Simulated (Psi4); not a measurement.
# C4H8Cl2 (1,2-dichlorobutane): r2SCAN/6-31G(d) (spherical functions)

Aim: the vertical singlet–triplet gap of C4H8Cl2 (1,2-dichlorobutane) at r2SCAN/6-31G* (spherical functions), from 2 runs. 

The results are computed with Psi4 1.11.

2 further runs of the same task are left out: 2 set aside as unsound or not needed. Runs told in other sessions of the task aren't counted.

### 1 The system as given

C4H8Cl2 has 14 atoms, charge 0, and is taken as a singlet. SMILES: `CCC(Cl)CCl`. The coordinates come from a PBE0-D4/def2-TZVP relaxation. This is one conformer, not always the lowest.

Bond lengths: C1–C2 1.517 Å, C2–C3 1.513 Å, C3–Cl4 1.800 Å, C3–C5 1.514 Å, C5–Cl6 1.784 Å, C1–H7 1.091 Å, C1–H8 1.093 Å, C1–H9 1.091 Å, C2–H10 1.095 Å, C2–H11 1.095 Å, C3–H12 1.092 Å, C5–H13 1.088 Å, C5–H14 1.090 Å. Some angles: C1–C2–C3 113.9°, C2–C3–Cl4 110.5°, C2–C3–C5 114.2°, Cl4–C3–C5 105.9°, C3–C5–Cl6 110.8°, C1–C2–H10 110.6°, C1–C2–H11 109.9°, C3–C2–H10 108.5°, C3–C2–H11 106.8°, C2–C1–H7 110.7°.

### 2 Energy and gradient at r2SCAN/6-31G(d) (spherical functions)

Input file c4h8cl2.inp:

```
memory 2200 MB

molecule {
  0 1
  C
  C 1 1.516649
  C 2 1.512995 1 113.86907
  Cl 3 1.800189 2 110.46826 1 65.52366
  C 3 1.513751 2 114.24561 1 -175.23909
  Cl 5 1.783912 3 110.84264 2 67.03291
  H 1 1.091432 2 110.66837 3 178.35757
  H 1 1.093357 7 107.69623 2 121.53297
  H 1 1.091372 7 108.02315 8 116.36475
  H 2 1.094943 3 108.5035 5 61.11884
  H 2 1.094581 10 106.84933 3 114.80628
  H 3 1.091686 2 110.78794 11 70.67619
  H 5 1.087548 3 110.85716 12 60.63386
  H 5 1.089648 13 109.47462 3 -122.78948
  symmetry c1
  no_reorient
  no_com
}

set basis 6-31G*
set puream true
set e_convergence 1e-09
set d_convergence 1e-08
set scf_type pk
set dft_radial_points 99
set dft_spherical_points 590

result, w = gradient("r2scan", return_wfn=True)
oeprop(w, "MAYER_INDICES", "DIPOLE", "LOWDIN_CHARGES", title="R2SCAN")
```

Run with:

```bash
psi4 c4h8cl2.inp c4h8cl2.out -n 1
```

c4h8cl2.out:

```text
[...]
  Running in c1 symmetry.
[...]
  Nuclear repulsion =  361.142668940447322
[...]
  Multiplicity = 1
[...]
  Nalpha       = 33
  Nbeta        = 33
[...]
    Number of basis functions: 108
[...]
   @RKS iter   1: -1077.09676359116406   -6.33360e-02   7.41571e-03 ADIIS/DIIS
[...]
   @RKS iter  12: -1077.44780080323790   -6.59384e-12   4.81245e-09 DIIS
[...]
    Orbital Energies [Eh]
    ---------------------
    Doubly Occupied:
       1A   -101.188024     2A   -101.185554     3A    -10.120707
       4A    -10.113230     5A    -10.055627     6A    -10.035930
       7A     -9.364675     8A     -9.361879     9A     -7.110718
      10A     -7.107705    11A     -7.100244    12A     -7.099928
      13A     -7.097552    14A     -7.097356    15A     -0.862514
      16A     -0.813309    17A     -0.745160    18A     -0.684663
      19A     -0.616193    20A     -0.561067    21A     -0.464876
      22A     -0.446113    23A     -0.437247    24A     -0.413036
      25A     -0.386106    26A     -0.367181    27A     -0.342240
      28A     -0.335099    29A     -0.321075    30A     -0.290238
      31A     -0.276507    32A     -0.275164    33A     -0.271565
[...]
  @RKS Final Energy: -1077.44780080323790
   => Energetics <=
    Nuclear Repulsion Energy =            361.1426689404473223
    One-Electron Energy =               -2199.4234560472650628
    Two-Electron Energy =                 841.9386146551428283
    DFT Exchange-Correlation Energy =     -81.1056283515630128
    Empirical Dispersion Energy =           0.0000000000000000
    VV10 Nonlocal Energy =                  0.0000000000000000
    Total Energy =                      -1077.4478008032378966
[...]
  -Total Gradient:
     Atom            X                  Y                   Z
    ------   -----------------  -----------------  -----------------
       1        0.000012311383     0.000079192616     0.002483293842
       2       -0.000119761934    -0.002652099405    -0.000719504605
       3        0.005019988189    -0.000761056272     0.001131282797
       4       -0.007588817576     0.004127104206     0.001566636479
       5       -0.004298127972     0.001978741550    -0.001706939217
       6        0.007383844369    -0.002616990937    -0.002558635489
       7        0.000069371040    -0.002810041291     0.000918044625
       8        0.002397411259     0.001479510811     0.001049897657
       9       -0.002402753036     0.001155996974     0.001079883280
      10       -0.002449081516    -0.001658871219    -0.001189445909
      11        0.002506381225    -0.001382338818    -0.000733632343
      12        0.002781935875     0.001511103814     0.001138552929
[...]
 Multipole Moments:
 ------------------------------------------------------------------------------------
     Multipole            Electronic (a.u.)      Nuclear  (a.u.)        Total (a.u.)
 ------------------------------------------------------------------------------------
 L = 1.  Multiply by 2.5417464519 to convert [e a0] to [Debye]
 Dipole X            :         -0.3173707            0.3298698            0.0124991
 Dipole Y            :         -5.1911487            5.4286524            0.2375037
 Dipole Z            :          7.3527712           -7.5314793           -0.1787082
 Magnitude           :                                                    0.2974909
[...]
```

It took 75 s on 1 thread of INTEL XEON PLATINUM 8581C at 2.10GHz (Emerald Rapids), shared host; peak memory 1.1 GiB.

### 3 The triplet at the same level

Input file c4h8cl2.xyz:

```xyz
14
C4H8Cl2
C     -1.929300     0.107450     0.342320
C     -0.522780     0.571810     0.016290
C      0.485400    -0.551970    -0.082940
Cl     0.100560    -1.621490    -1.478900
C      1.911460    -0.090770    -0.295280
Cl     2.519050     0.775150     1.141160
H     -2.605720     0.959520     0.429820
H     -1.953380    -0.434840     1.291410
H     -2.318500    -0.554400    -0.433290
H     -0.510490     1.133660    -0.923430
H     -0.163860     1.250510     0.796450
H      0.435480    -1.196100     0.797050
H      2.572600    -0.938890    -0.457600
H      1.979500     0.590360    -1.143080
```

Input file calc.py:

```python
import psi4

psi4.set_memory('2200 MB')
psi4.set_num_threads(1)
psi4.set_output_file('run.log', False)

with open('c4h8cl2.xyz') as f:
    atoms = ''.join(f.readlines()[2:])
mol = psi4.geometry('0 3\n' + atoms + 'symmetry c1\nno_reorient\nno_com')

options = {'basis': '6-31G*', 'reference': 'uks', 'puream': True, 'e_convergence': 1e-09, 'd_convergence': 1e-08, 'scf_type': 'pk', 'dft_radial_points': 99, 'dft_spherical_points': 590, 'maxiter': 100}
psi4.set_options(options)

E, wfn = psi4.gradient('R2SCAN', return_wfn=True)
psi4.oeprop(wfn, 'WIBERG_LOWDIN_INDICES', 'MAYER_INDICES', 'QUADRUPOLE')
print('gradient / Eh bohr^-1')
print(E.np.round(6))
print(f'energy = {wfn.energy():.10f} Eh')
```

Run with:

```bash
python calc.py
```

run.log, shortened:

```text
[...]
  Running in c1 symmetry.
[...]
  Nuclear repulsion =  361.142680908790794
[...]
  Multiplicity = 3
[...]
  Nalpha       = 34
  Nbeta        = 32
[...]
    Number of basis functions: 108
[...]
   @UKS iter   1: -1076.73438528922225    2.99042e-01   8.42428e-03 DIIS/ADIIS
[...]
   @UKS iter  26: -1077.21114171749878   -6.13909e-12   8.64038e-09 DIIS
[...]
   @S^2 Observed:                2.003711729E+00
[...]
  @UKS Final Energy: -1077.21114171749878
   => Energetics <=
    Nuclear Repulsion Energy =            361.1426809087907941
    One-Electron Energy =               -2199.1511181690457306
    Two-Electron Energy =                 841.9039953010268391
    DFT Exchange-Correlation Energy =     -81.1066997582705653
    Empirical Dispersion Energy =           0.0000000000000000
    VV10 Nonlocal Energy =                  0.0000000000000000
    Total Energy =                      -1077.2111417174987764
  UHF NO Occupations:
  HONO-2 :   32  A 1.9996552
  HONO-1 :   33  A 1.0000000
[...]
  -Total Gradient:
     Atom            X                  Y                   Z
    ------   -----------------  -----------------  -----------------
       1        0.002164890503     0.004124572588    -0.000268725607
       2       -0.006831012298    -0.006504192978     0.003577379677
       3       -0.026566327737    -0.050087833089    -0.068917528927
       4        0.033714791686     0.071219085516     0.087097512408
       5        0.032192264144     0.030204393836     0.052356114248
       6       -0.037779991013    -0.044496877779    -0.069019930729
       7        0.001278514082    -0.003259970955    -0.000455076204
       8        0.000243021680     0.001675086087    -0.002485054053
       9        0.001874805973     0.001775183536     0.002071954639
      10        0.001279643075    -0.003177622051     0.003208490190
      11       -0.001180841324    -0.005096611362    -0.003829756059
      12       -0.002133437892     0.003903300974    -0.001111401626
[...]
```

The script printed:

```text
gradient / Eh bohr^-1
[[ 0.002165  0.004125 -0.000269]
 [-0.006831 -0.006504  0.003577]
 [-0.026566 -0.050088 -0.068918]
 [ 0.033715  0.071219  0.087098]
 [ 0.032192  0.030204  0.052356]
 [-0.03778  -0.044497 -0.06902 ]
 [ 0.001279 -0.00326  -0.000455]
 [ 0.000243  0.001675 -0.002485]
 [ 0.001875  0.001775  0.002072]
 [ 0.00128  -0.003178  0.003208]
 [-0.001181 -0.005097 -0.00383 ]
 [-0.002133  0.003903 -0.001111]
 [-0.001939  0.002818 -0.00377 ]
 [ 0.003362 -0.003227  0.001539]]
energy = -1077.2111417175 Eh
```

Wall time 3.2 min (1 thread of INTEL XEON PLATINUM 8581C at 2.10GHz (Emerald Rapids), shared host); peak memory 1.1 GiB.

### 4 Outcome

At r2SCAN/6-31G* (spherical functions):

| quantity | value |
| --- | --- |
| singlet: total energy | -1077.44780 Eh |
| singlet: dipole moment | 0.76 D |
| singlet: HOMO energy | -7.39 eV |
| singlet: LUMO energy | -0.49 eV |
| singlet: HOMO–LUMO gap | 6.90 eV |
| singlet: largest force on an atom | 0.451 eV/Å |
| triplet: total energy | -1077.21114 Eh |
| triplet: dipole moment | 0.79 D |
| triplet: HOMO energy (highest over α and β) | -1.07 eV |
| triplet: ⟨S²⟩ | 2.004 |
| triplet: largest force on an atom | 6.040 eV/Å |
| vertical energy of the triplet above the singlet | 6.440 eV |

At this shape the triplet lies 6.44 eV (149 kcal/mol) above the singlet. The largest force (singlet) is 0.45 eV/Å: the shape isn't a stationary point for this species at this level.
